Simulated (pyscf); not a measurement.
F–SiH•–F + hydrogen fluoride (HF) → F–SiH(F)–F + H atom (H•), an atom transfer (doublet surface; F–H broken, F–Si formed). PySCF, gas phase, ωB97X-D3(BJ)/def2-SVP geometries. Correlated levels are frozen-core, on RHF or UHF. ΔMP2 is the change of the MP2 total energy from the triple- to the quadruple-zeta basis. Energies in kJ/mol from the separated reactants.

Small-basis levels: PySCF, no dispersion term, spherical d functions. Open shells are spin-unrestricted. 

```
level                                barrier  reaction energy
--------------------------------  ----------  ---------------
HF/3-21G                               102.6           -163.6
MP2/6-31G*                              69.5           -180.4
BP86/6-31G*                       (withheld)           -119.7
PBE/6-31G*                               8.1           -135.9
B3LYP/LANL2DZ                     (withheld)            -13.0
M06-2X/6-31G*                           52.9           -146.1
PBE/def2-SVP                            22.2           -101.1
CCSD(T)/def2-TZVPP + ΔMP2(QZVPP)  (withheld)           -106.2
```

Fill in the missing entries.


- BP86/6-31G*, barrier: 17.1
- B3LYP/LANL2DZ, barrier: 103.3
- CCSD(T)/def2-TZVPP + ΔMP2(QZVPP), barrier: 81.6

Against the last row the barrier runs from -73.5 (PBE/6-31G*) to +21.7 kJ/mol (B3LYP/LANL2DZ); MP2/6-31G* happens to lie closest here (about 12 kJ/mol apart). CCSD(T)/def2-TZVPP + ΔMP2(QZVPP) has limits of its own. At the saddle there is also a short H–Si contact that neither side keeps. One saddle was located; it need not be the lowest between these sides. The angle at the transferred F is 58°: a side-on saddle. No more open approach is compared here. The CCSD(T) − MP2 part came from the unnamed code, without density fitting, on the same reference.
